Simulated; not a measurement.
Born–Oppenheimer molecular dynamics of BH8NSi (11 atoms, charge 0, multiplicity 1). It starts at the highest image of a converged band. Of that band: Neighbouring images differ by up to 1.8 eV, so the band resolves the path poorly. A vibrational analysis at the climbing image gives one clearly imaginary mode, 1440i cm⁻¹: a first-order saddle point.

These are results of an electronic-structure code, RKS PBE0-D4/6-31G*, not measurements.

```json
{
 "ensemble": "NVE (velocity Verlet)",
 "time step": "0.5 fs",
 "steps asked": "200",
 "starting velocities drawn for": "100 K",
 "seed": "10592"
}
```

Frames 1 fs apart, positions in Å.

Velocities at 40 fs (Å/ps):

```
B 3.23 -22.08 8.45
N 0.86 -24.83 1.52
H -3.15 -1.15 12.39
H 8.75 3.56 -0.82
H 2.31 -6.45 9.94
H 4.54 2.71 9.52
Si -1.54 20.04 -3.44
H 15.29 -17.14 26.25
H -6.83 -3.05 -30.68
H -29.94 20.31 -30.09
H 5.37 24.61 -12.54
```

```xyz
11
Properties=species:S:1:pos:R:3 time_fs=40 energy_less_start_eV=-1.557 T=1439
B -0.173 -0.189 0.806
N 0.319 -0.827 1.933
H -0.203 -0.926 2.785
H 1.280 -1.079 2.079
H 0.481 -0.039 -0.183
H -1.333 0.149 0.765
Si -0.371 2.836 0.513
H -0.684 2.018 -0.713
H -1.617 3.493 0.864
H 0.447 3.991 0.092
H 0.257 2.056 1.500
11
Properties=species:S:1:pos:R:3 time_fs=41 energy_less_start_eV=-1.552 T=1435
B -0.170 -0.212 0.814
N 0.320 -0.852 1.935
H -0.207 -0.927 2.798
H 1.290 -1.075 2.077
H 0.484 -0.046 -0.172
H -1.328 0.151 0.776
Si -0.372 2.856 0.509
H -0.668 2.002 -0.686
H -1.627 3.490 0.836
H 0.419 4.012 0.062
H 0.266 2.077 1.494
11
Properties=species:S:1:pos:R:3 time_fs=42 energy_less_start_eV=-1.572 T=1451
B -0.167 -0.234 0.822
N 0.321 -0.876 1.937
H -0.212 -0.929 2.808
H 1.302 -1.074 2.073
H 0.491 -0.055 -0.162
H -1.321 0.151 0.788
Si -0.374 2.877 0.504
H -0.650 1.988 -0.657
H -1.646 3.489 0.816
H 0.397 4.034 0.032
H 0.281 2.091 1.501
11
Properties=species:S:1:pos:R:3 time_fs=43 energy_less_start_eV=-1.598 T=1474
B -0.166 -0.256 0.829
N 0.322 -0.901 1.940
H -0.214 -0.931 2.814
H 1.313 -1.074 2.068
H 0.499 -0.065 -0.150
H -1.312 0.148 0.802
Si -0.376 2.897 0.499
H -0.631 1.976 -0.628
H -1.673 3.489 0.801
H 0.381 4.059 0.002
H 0.301 2.102 1.517
11
Properties=species:S:1:pos:R:3 time_fs=44 energy_less_start_eV=-1.609 T=1483
B -0.165 -0.277 0.836
N 0.323 -0.926 1.944
H -0.213 -0.934 2.814
H 1.322 -1.075 2.064
H 0.510 -0.077 -0.138
H -1.301 0.141 0.817
Si -0.378 2.918 0.493
H -0.611 1.965 -0.602
H -1.705 3.489 0.794
H 0.369 4.085 -0.028
H 0.323 2.113 1.540
11
Properties=species:S:1:pos:R:3 time_fs=45 energy_less_start_eV=-1.595 T=1471
B -0.164 -0.298 0.842
N 0.324 -0.951 1.948
H -0.208 -0.940 2.810
H 1.327 -1.079 2.059
H 0.522 -0.092 -0.124
H -1.289 0.132 0.834
Si -0.380 2.938 0.488
H -0.591 1.954 -0.579
H -1.739 3.489 0.791
H 0.361 4.111 -0.057
H 0.344 2.129 1.564
11
Properties=species:S:1:pos:R:3 time_fs=46 energy_less_start_eV=-1.561 T=1442
B -0.164 -0.319 0.847
N 0.326 -0.975 1.953
H -0.200 -0.947 2.806
H 1.328 -1.085 2.056
H 0.536 -0.109 -0.110
H -1.278 0.119 0.851
Si -0.382 2.959 0.482
H -0.570 1.943 -0.560
H -1.772 3.487 0.793
H 0.356 4.136 -0.084
H 0.362 2.152 1.586
11
Properties=species:S:1:pos:R:3 time_fs=47 energy_less_start_eV=-1.526 T=1412
B -0.164 -0.339 0.851
N 0.328 -1.000 1.958
H -0.193 -0.957 2.806
H 1.327 -1.094 2.055
H 0.549 -0.129 -0.095
H -1.269 0.104 0.869
Si -0.385 2.979 0.476
H -0.549 1.933 -0.545
H -1.800 3.482 0.798
H 0.353 4.159 -0.108
H 0.374 2.184 1.603
11
Properties=species:S:1:pos:R:3 time_fs=48 energy_less_start_eV=-1.515 T=1402
B -0.164 -0.359 0.855
N 0.331 -1.024 1.963
H -0.186 -0.970 2.812
H 1.326 -1.107 2.056
H 0.562 -0.151 -0.079
H -1.264 0.087 0.886
Si -0.387 2.999 0.470
H -0.529 1.923 -0.535
H -1.820 3.475 0.805
H 0.350 4.179 -0.129
H 0.381 2.227 1.614
11
Properties=species:S:1:pos:R:3 time_fs=49 energy_less_start_eV=-1.535 T=1420
B -0.164 -0.379 0.859
N 0.333 -1.047 1.968
H -0.181 -0.985 2.826
H 1.327 -1.124 2.059
H 0.575 -0.175 -0.065
H -1.263 0.068 0.902
Si -0.389 3.020 0.465
H -0.509 1.915 -0.527
H -1.831 3.465 0.813
H 0.347 4.196 -0.146
H 0.380 2.279 1.619
11
Properties=species:S:1:pos:R:3 time_fs=50 energy_less_start_eV=-1.581 T=1459
B -0.163 -0.398 0.862
N 0.336 -1.071 1.972
H -0.175 -1.003 2.843
H 1.331 -1.144 2.066
H 0.586 -0.201 -0.051
H -1.266 0.048 0.918
Si -0.392 3.040 0.459
H -0.489 1.911 -0.521
H -1.833 3.452 0.822
H 0.342 4.208 -0.160
H 0.374 2.342 1.616
11
Properties=species:S:1:pos:R:3 time_fs=51 energy_less_start_eV=-1.632 T=1502
B -0.162 -0.417 0.866
N 0.338 -1.094 1.977
H -0.168 -1.024 2.861
H 1.338 -1.169 2.074
H 0.597 -0.229 -0.039
H -1.271 0.027 0.931
Si -0.394 3.059 0.454
H -0.469 1.911 -0.516
H -1.826 3.438 0.830
H 0.336 4.218 -0.171
H 0.363 2.412 1.609
```

Of the whole run (100 fs, mean temperature of the second half 1528 K): The conserved energy stayed within 0.099 meV per atom of its start (net change 0.056 meV per atom), so the integration is sound. The kinetic energy rose, since the run started high on the potential surface and went downhill. It ends in pieces (BH4N + H4Si), so much of that is their flight and rotation, not heat. A run of 0.1 ps of so small a system gives no equilibrium averages. The orbitals stay closed-shell, which can raise the energy where a bond breaks towards radicals; this wasn't checked here.

Time of the run: 6.8 min on 1 thread of Arm Neoverse V2, with other jobs on the host, peak memory 0.12 GiB.
